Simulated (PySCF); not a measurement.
# Relaxation of singlet CCl₃⁺

All numbers come from PySCF, PBE0, basis C def2-TZVP, Cl def2-TZVP (no relativity, density fitting). A (50,194) grid was used.

A hand-made T-shaped start, of C2v symmetry, held to at least that symmetry:

```xyz
4
charge 1 multiplicity 1, angstrom
C     0.0000    0.0000   -0.5457
Cl    0.0000    0.0000    1.1595
Cl    1.7042    0.0000   -0.4862
Cl   -1.7042    0.0000   -0.4862
```

Task: What forces act on the atoms at the start (eV/Å)?

Result: 
```tsv
atom	Fx	Fy	Fz
C1	0.00	0.00	6.85
Cl2	0.00	0.00	4.25
Cl3	0.78	0.00	-5.55
Cl4	-0.78	0.00	-5.55
```

Task: What does it relax to?

Result: It ends at D3h with C–Cl 1.641 Å (×3); Cl–C–Cl 120.0° (×3). A frequency run shows a minimum. Other isomers or separated fragments may lie lower.

Task: How much energy is released, and in how many steps?

Result: 482.3 kJ/mol in 6 steps.

The relaxation took of the order of 50 core-seconds on a shared host.
